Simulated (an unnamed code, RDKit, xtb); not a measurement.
# C4H9NS: which of the isomers drawn lies lowest?, part 2 of 2

A sample of isomers of C4H9NS is drawn. Aim: find which of them has the lowest free energy at 298.15 K, then its properties. The sample is small against all isomers, and the most stable one of this formula need not be in it.

xtb, the unnamed code and PySCF; isolated molecules.

## (6) After refinement

| label | spin | r2SCAN-D4/def2-SVP (kcal/mol) | B3LYP/def2-SVP, relaxed (kcal/mol) | time |
| --- | --- | --- | --- | --- |
| c228b | singlet | 0.0 | 0.0 | 1.7 min |
| c186c | singlet | 12.8 | 12.4 | 30 s |
| c288a | singlet | 19.4 | 17.6 | 2 min |
| c737c | singlet | 21.5 | 20.4 | 63 s |
| c154a | singlet | 22.7 | 21.1 | 34 s |

c228b: Bond lengths: C1–C2 1.530 Å, C2–C3 1.523 Å, C3–N5 1.348 Å, C4–N5 1.449 Å, C3–S6 1.663 Å, C1–H7 1.101 Å, C1–H8 1.102 Å, C1–H9 1.099 Å, C2–H10 1.104 Å, C2–H11 1.106 Å, N5–H12 1.014 Å, C4–H13 1.099 Å, C4–H14 1.102 Å, C4–H15 1.102 Å. Some angles: C1–C2–C3 114.1°, C2–C3–N5 114.7°, C2–C3–S6 122.6°, N5–C3–S6 122.7°, C3–N5–C4 124.2°, C1–C2–H10 109.2°, C1–C2–H11 110.1°, C3–C2–H10 106.9°, C3–C2–H11 109.8°, C2–C1–H7 110.6°.

c186c: Bond lengths: C1–C2 1.526 Å, C2–C3 1.516 Å, C3–N5 1.264 Å, C4–N5 1.444 Å, C3–S6 1.818 Å, C1–H7 1.100 Å, C1–H8 1.101 Å, C1–H9 1.100 Å, C2–H10 1.105 Å, C2–H11 1.105 Å, S6–H12 1.351 Å, C4–H13 1.107 Å, C4–H14 1.100 Å, C4–H15 1.107 Å. Some angles: C1–C2–C3 113.9°, C2–C3–N5 121.8°, C2–C3–S6 116.3°, N5–C3–S6 121.9°, C3–N5–C4 121.2°, C1–C2–H10 110.5°, C1–C2–H11 110.5°, C3–C2–H10 108.0°, C3–C2–H11 108.0°, C2–C1–H7 111.0°.

c288a: Bond lengths: C1–C2 1.536 Å, C2–C3 1.522 Å, C3–N5 1.266 Å, C4–N5 1.440 Å, C3–S6 1.805 Å, C1–H7 1.101 Å, C1–H8 1.101 Å, C1–H9 1.101 Å, C2–H10 1.101 Å, C2–H11 1.102 Å, S6–H12 1.353 Å, C4–H13 1.104 Å, C4–H14 1.107 Å, C4–H15 1.104 Å. Some angles: C1–C2–C3 113.1°, C2–C3–N5 129.1°, C2–C3–S6 116.4°, N5–C3–S6 114.4°, C3–N5–C4 124.0°, C1–C2–H10 109.8°, C1–C2–H11 109.9°, C3–C2–H10 109.0°, C3–C2–H11 108.6°, C2–C1–H7 110.7°.

c737c: Bond lengths: C1–C2 1.501 Å, C2–C3 1.352 Å, C3–N5 1.390 Å, C4–N5 1.443 Å, C3–S6 1.804 Å, C1–H7 1.104 Å, C1–H8 1.107 Å, C1–H9 1.101 Å, C2–H10 1.094 Å, S6–H11 1.352 Å, N5–H12 1.015 Å, C4–H13 1.110 Å, C4–H14 1.103 Å, C4–H15 1.100 Å. Some angles: C1–C2–C3 126.7°, C2–C3–N5 125.7°, C2–C3–S6 123.9°, N5–C3–S6 110.3°, C3–N5–C4 121.3°, C1–C2–H10 116.3°, C3–C2–H10 117.0°, C2–C1–H7 111.0°, C2–C1–H8 112.3°, C2–C1–H9 111.8°.

## (7) Vibrations and thermal terms

The lowest few go on as finalists. In this search the thermal terms come from GFN2-xTB at its own nearest minimum. The first, c228b:

Contents of start.xyz:

```xyz
15
c228b
C     -0.099800    -2.583601     0.332154
C     -0.581082    -1.558300    -0.697098
C     -1.806494    -0.766343    -0.261341
C     -2.731422     1.517069    -0.055385
N     -1.684070     0.570316    -0.380494
S     -3.195074    -1.495974     0.291043
H      0.747310    -3.163456    -0.066719
H      0.228023    -2.092212     1.262255
H     -0.916297    -3.275002     0.584918
H     -0.852335    -2.081033    -1.630656
H      0.240707    -0.864948    -0.954889
H     -0.802397     0.936788    -0.722386
H     -2.365951     2.534719    -0.252338
H     -3.634538     1.323812    -0.656985
H     -3.026488     1.427239     1.002840
```

Launch:

```sh
xtb start.xyz --gfn 2 --ohess tight
```

Log (excerpt; [...] marks lines left out):

```text
* xtb version 6.7.1
[...]
          :  # basis functions                  39          :
[...]
          :  # electrons                        36          :
[...]
          :  Hamiltonian                  GFN2-xTB          :
[...]
          :  net charge                          0          :
          :  unpaired electrons                  0          :
[...]
   *** convergence criteria satisfied after 12 iterations ***
[...]
   *** GEOMETRY OPTIMIZATION CONVERGED AFTER 48 ITERATIONS ***
[...]
   *** convergence criteria satisfied after 3 iterations ***
[...]
         ::                     SUMMARY                     ::
         :::::::::::::::::::::::::::::::::::::::::::::::::::::
         :: total energy             -19.318751104768 Eh    ::
         :: gradient norm              0.000145966620 Eh/a0 ::
         :: HOMO-LUMO gap              2.300431915984 eV    ::
         ::.................................................::
         :: SCC energy               -19.564784591329 Eh    ::
         :: -> isotropic ES            0.017813752974 Eh    ::
         :: -> anisotropic ES          0.002752556625 Eh    ::
         :: -> anisotropic XC          0.011799021533 Eh    ::
         :: -> dispersion             -0.009683791135 Eh    ::
         :: repulsion energy           0.246033486561 Eh    ::
         :: add. restraining           0.000000000000 Eh    ::
         :: total charge               0.000000000000 e     ::
         :::::::::::::::::::::::::::::::::::::::::::::::::::::
[...]
        18        2.0000           -0.3367869              -9.1644 (HOMO)
        19                         -0.2522476              -6.8640 (LUMO)
[...]
molecular dipole:
                 x           y           z       tot (Debye)
 q only:        1.336       1.022       0.452
   full:        1.752       1.163       0.496       5.492
molecular quadrupole (traceless):
[...]
          | TOTAL ENERGY              -19.318751104768 Eh   |
          | TOTAL ENTHALPY            -19.184299139317 Eh   |
          | TOTAL FREE ENERGY         -19.226229940199 Eh   |
          | GRADIENT NORM               0.000145968772 Eh/α |
[...]
```

## (8) Zero-point energy and free-energy terms

As xtb prints them, at 298.15 K, with its own treatment of low modes:

| label | SMILES | spin | lowest mode (cm⁻¹) | zero-point (kcal/mol) | G − E (kcal/mol) |
| --- | --- | --- | --- | --- | --- |
| c228b | CCC(=S)NC | singlet | 45 | 78.7 | 58.1 |
| c186c | CC/C(S)=N/C | singlet | 111i | 76.1 | 56.0 |
| c288a | CC/C(S)=N\C | singlet | 56 | 76.1 | 55.4 |
| c737c | C/C=C(\S)NC | singlet | 72 | 75.9 | 55.1 |
| c154a | C/C=C(/S)NC | singlet | 77 | 76.0 | 55.3 |

c186c keeps an imaginary mode, so the thermal terms were not taken at a true minimum.

## (9) Last filter: a higher level

Single points at CCSD(T)/def2-SVP + MP2/def2-TZVPP - MP2/def2-SVP on the refined geometries decide the order.

c228b, CCSD(T)/def2-SVP:

Contents of input.yaml:

```yaml
crystal:
  periodic: [false, false, false]
  atoms:
    - {symbol: C, position_ang: [-0.099800, -2.583601, 0.332154]}
    - {symbol: C, position_ang: [-0.581082, -1.558300, -0.697098]}
    - {symbol: C, position_ang: [-1.806494, -0.766343, -0.261341]}
    - {symbol: C, position_ang: [-2.731422, 1.517069, -0.055385]}
    - {symbol: N, position_ang: [-1.684070, 0.570316, -0.380494]}
    - {symbol: S, position_ang: [-3.195074, -1.495974, 0.291043]}
    - {symbol: H, position_ang: [0.747310, -3.163456, -0.066719]}
    - {symbol: H, position_ang: [0.228023, -2.092212, 1.262255]}
    - {symbol: H, position_ang: [-0.916297, -3.275002, 0.584918]}
    - {symbol: H, position_ang: [-0.852335, -2.081033, -1.630656]}
    - {symbol: H, position_ang: [0.240707, -0.864948, -0.954889]}
    - {symbol: H, position_ang: [-0.802397, 0.936788, -0.722386]}
    - {symbol: H, position_ang: [-2.365951, 2.534719, -0.252338]}
    - {symbol: H, position_ang: [-3.634538, 1.323812, -0.656985]}
    - {symbol: H, position_ang: [-3.026488, 1.427239, 1.002840]}
basis:
  gaussian:
    orbitals: def2-SVP
correlation:
  method: ccsd_t
  frozen_orbitals: {S: 5, H: 0, C: 1, "N": 1}
```

Launch:

```sh
dft run input.yaml --threads 2 --pin off --max-ram 5220MiB --events-out events.jsonl --progress --plain --runs-dir runs
```

Log (excerpt; [...] marks lines left out):

```text
Warning: RAYON_NUM_THREADS=2 ignored (pool sized by the plan → 2); use --threads N
Functional definition: HF
  name "HF"
[...]
1360 factors; integrals over basis functions are off by at most 1.4e-3 eV
[...]
mean field -16555.75483619 eV, -608.4127683364 hartree, gradient 2.6e-6 eV, S^2 0.000000; 0 other end points of the search recorded, 0 dependent functions left out
10 core orbitals not correlated: weight in the atoms' cores, before any rotation towards them, 1.000 or more for the frozen orbitals, at most 0.000 for the correlated occupied ones
reference -16555.75483619 eV, -608.4127683364 hartree; 18, 18 occupied and 105, 105 virtual orbitals, 1360 factors
second order -23.43849083 eV of doubles, -0.00000000 eV of singles
cycle   1  -24.37979225 eV  change   -9.4e-1 eV  update   1.2e-1
[...]
cycle  10  -25.20474778 eV  change    1.8e-5 eV  update   2.8e-5
perturbative correction -0.87846539 eV, -0.0322830076 hartree
Total energy: -16581.83804936 eV, -609.3713087405 hartree
```

Wall time 38 s (2 threads of Arm Neoverse V1, shared host); peak memory 0.95 GiB.

## (10) c228b at MP2/def2-TZVPP

Changes to input.yaml since step 9:

```diff
@@ -7,3 +7,3 @@
     - {symbol: C, position_ang: [-2.731422, 1.517069, -0.055385]}
-    - {symbol: N, position_ang: [-1.684070, 0.570316, -0.380494]}
+    - {symbol: "N", position_ang: [-1.684070, 0.570316, -0.380494]}
     - {symbol: S, position_ang: [-3.195074, -1.495974, 0.291043]}
@@ -20,5 +20,5 @@
   gaussian:
-    orbitals: def2-SVP
+    orbitals: def2-TZVPP
 correlation:
-  method: ccsd_t
+  method: mp2
   frozen_orbitals: {S: 5, H: 0, C: 1, "N": 1}
```

Launch:

```sh
dft run input.yaml --threads 2 --pin off --max-ram 5220MiB --events-out events.jsonl --progress --plain --runs-dir runs
```

Log:

```text
Warning: RAYON_NUM_THREADS=2 ignored (pool sized by the plan → 2); use --threads N
[... 2 set-up lines as earlier in the session ...]
  exchange = exact_x
  correlation = 0
1886 factors; integrals over basis functions are off by at most 1.2e-3 eV
mean field evaluation 1: about -16561.6473 eV, gradient 3.6e1 eV
mean field evaluation 2: about -16561.9622 eV, gradient 3.6e1 eV
mean field evaluation 4: about -16565.7528 eV, gradient 4.3e0 eV
mean field evaluation 8: about -16565.8184 eV, gradient 3.9e-1 eV
mean field -16565.81920306 eV, -608.7826269970 hartree, gradient 7.1e-6 eV, S^2 0.000000; 0 other end points of the search recorded, 0 dependent functions left out
10 core orbitals not correlated: weight in the atoms' cores, before any rotation towards them, 1.000 or more for the frozen orbitals, at most 0.000 for the correlated occupied ones
reference -16565.81920306 eV, -608.7826269970 hartree; 18, 18 occupied and 295, 295 virtual orbitals, 1886 factors
second order -29.08440288 eV of doubles, -0.00000000 eV of singles
Total energy: -16594.90360594 eV, -609.8514590886 hartree
```

It took 17 s on 2 threads of Arm Neoverse V1, shared host; peak memory 1 GiB.

## (11) c186c at CCSD(T)/def2-SVP

Contents of input.yaml:

```yaml
crystal:
  periodic: [false, false, false]
  atoms:
    - {symbol: C, position_ang: [0.701856, 0.582362, -1.315813]}
    - {symbol: C, position_ang: [0.168917, -0.582262, -0.486618]}
    - {symbol: C, position_ang: [-0.459639, -0.163731, 0.828170]}
    - {symbol: C, position_ang: [-1.127897, 1.434466, 2.433326]}
    - {symbol: N, position_ang: [-0.525452, 1.049330, 1.178464]}
    - {symbol: S, position_ang: [-1.114461, -1.501710, 1.870253]}
    - {symbol: H, position_ang: [1.470553, 1.141387, -0.762862]}
    - {symbol: H, position_ang: [1.143006, 0.212625, -2.254745]}
    - {symbol: H, position_ang: [-0.101159, 1.292524, -1.560638]}
    - {symbol: H, position_ang: [-0.585376, -1.152340, -1.058903]}
    - {symbol: H, position_ang: [0.977790, -1.301866, -0.264468]}
    - {symbol: H, position_ang: [-0.778181, -2.514865, 1.042008]}
    - {symbol: H, position_ang: [-2.193500, 1.138256, 2.481969]}
    - {symbol: H, position_ang: [-1.072516, 2.525503, 2.563042]}
    - {symbol: H, position_ang: [-0.619265, 0.960501, 3.295026]}
basis:
  gaussian:
    orbitals: def2-SVP
correlation:
  method: ccsd_t
  frozen_orbitals: {S: 5, H: 0, C: 1, "N": 1}
```

Launch:

```sh
dft run input.yaml --threads 2 --pin off --max-ram 5220MiB --events-out events.jsonl --progress --plain --runs-dir runs
```

Log (excerpt; [...] marks lines left out):

```text
Warning: RAYON_NUM_THREADS=2 ignored (pool sized by the plan → 2); use --threads N
[... 2 set-up lines as earlier in the session ...]
[...]
1358 factors; integrals over basis functions are off by at most 1.5e-3 eV
[...]
mean field -16555.17798189 eV, -608.3915693320 hartree, gradient 1.6e-6 eV, S^2 0.000000; 0 other end points of the search recorded, 0 dependent functions left out
10 core orbitals not correlated: weight in the atoms' cores, before any rotation towards them, 1.000 or more for the frozen orbitals, at most 0.000 for the correlated occupied ones
reference -16555.17798189 eV, -608.3915693320 hartree; 18, 18 occupied and 105, 105 virtual orbitals, 1358 factors
second order -23.49525918 eV of doubles, -0.00000000 eV of singles
cycle   1  -24.49692364 eV  change    -1.0e0 eV  update   1.1e-1
[...]
cycle   9  -25.32950519 eV  change    1.4e-5 eV  update   3.2e-5
perturbative correction -0.87523625 eV, -0.0321643388 hartree
Total energy: -16581.38272333 eV, -609.3545758174 hartree
```

Wall time 38 s (2 threads of Arm Neoverse V1, shared host); peak memory 0.95 GiB.

## (12) Putting it together

Energies in kcal/mol from c228b; G adds the thermal terms to the CCSD(T)/def2-SVP + MP2/def2-TZVPP - MP2/def2-SVP energy. The columns left of the relaxed level are at the tight-binding geometries.

| label | SMILES | spin | GFN2-xTB | HF/STO-3G | r2SCAN-D4/def2-SVP | B3LYP/def2-SVP | HF/def2-SVP | MP2/def2-SVP | CCSD(T)/def2-SVP + MP2/def2-TZVPP - MP2/def2-SVP | G | share at equilibrium | T1 |
| --- | --- | --- | --- | --- | --- | --- | --- | --- | --- | --- | --- | --- |
| c228b | CCC(=S)NC | singlet | 0.0 | 0.0 | 0.0 | 0.0 | 0.0 | 0.0 | 0.0 | 0.0 | 100.0 % | 0.015 |
| c186c | CC/C(S)=N/C | singlet | 5.4 | -4.0 | 12.8 | 12.4 | 13.3 | 12.0 | 9.8 | 7.8 | < 0.1 % | 0.011 |
| c288a | CC/C(S)=N\C | singlet | 11.5 | -2.0 | 19.4 | 17.6 | 18.3 | 17.9 | 14.8 | 12.1 | < 0.1 % | 0.011 |
| c737c | C/C=C(\S)NC | singlet | 18.0 | 9.7 | 21.5 | 20.4 | 21.8 | 21.6 | 18.9 | 16.0 | < 0.1 % | 0.011 |
| c154a | C/C=C(/S)NC | singlet | 18.4 | 8.8 | 22.7 | 21.1 | 22.1 | 22.4 | 19.9 | 17.1 | < 0.1 % | 0.011 |

Lowest found: c228b, `CCC(=S)NC`, a singlet. Bond lengths: C1–C2 1.530 Å, C2–C3 1.523 Å, C3–N5 1.348 Å, C4–N5 1.449 Å, C3–S6 1.663 Å, C1–H7 1.101 Å, C1–H8 1.102 Å, C1–H9 1.099 Å, C2–H10 1.104 Å, C2–H11 1.106 Å, N5–H12 1.014 Å, C4–H13 1.099 Å, C4–H14 1.102 Å, C4–H15 1.102 Å. Some angles: C1–C2–C3 114.1°, C2–C3–N5 114.7°, C2–C3–S6 122.6°, N5–C3–S6 122.7°, C3–N5–C4 124.2°, C1–C2–H10 109.2°, C1–C2–H11 110.1°, C3–C2–H10 106.9°, C3–C2–H11 109.8°, C2–C1–H7 110.6°.

```xyz
15

C    -0.0998   -2.5836    0.3322
C    -0.5811   -1.5583   -0.6971
C    -1.8065   -0.7663   -0.2613
C    -2.7314    1.5171   -0.0554
N    -1.6841    0.5703   -0.3805
S    -3.1951   -1.4960    0.2910
H     0.7473   -3.1635   -0.0667
H     0.2280   -2.0922    1.2623
H    -0.9163   -3.2750    0.5849
H    -0.8523   -2.0810   -1.6307
H     0.2407   -0.8649   -0.9549
H    -0.8024    0.9368   -0.7224
H    -2.3660    2.5347   -0.2523
H    -3.6345    1.3238   -0.6570
H    -3.0265    1.4272    1.0028
```

## (13) Outcome

This closing draws on all 2 parts.

```
                                 quantity                                                                                                                   value
                   lowest structure found                                                                                                      CCC(=S)NC, singlet
                            next finalist                                                                          CC/C(S)=N/C, singlet, 7.8 kcal/mol higher in G
share at equilibrium, among the finalists                                                                                                                 100.0 %
                                   funnel  15 starts, 15 minima at GFN2-xTB from these starts (17 with those found later), 11 screening runs, 5 relaxed, 5 ranked
```

`CCC(=S)NC` comes out lowest. Among the finalists first place is clear (7.8 kcal/mol); structures outside the list aren't covered. With 6 minima in the window unscreened, the next finalist need not be the second lowest, and margin and share hold for the finalists alone. GFN2-xTB, r2SCAN-D4/def2-SVP, B3LYP/def2-SVP, HF/def2-SVP and MP2/def2-SVP already put its bonding pattern lowest among the structures in one piece; HF/STO-3G favours the singlet CC/C(S)=N/C. 6 minima inside the window were never screened. The search is not exhaustive (a finite list of starts, one conformer a finalist), so a lower isomer can't be ruled out. Only 5 drawn patterns were tried, so whole families of isomers are missing, and the result ranks only the part of this sample that was screened.
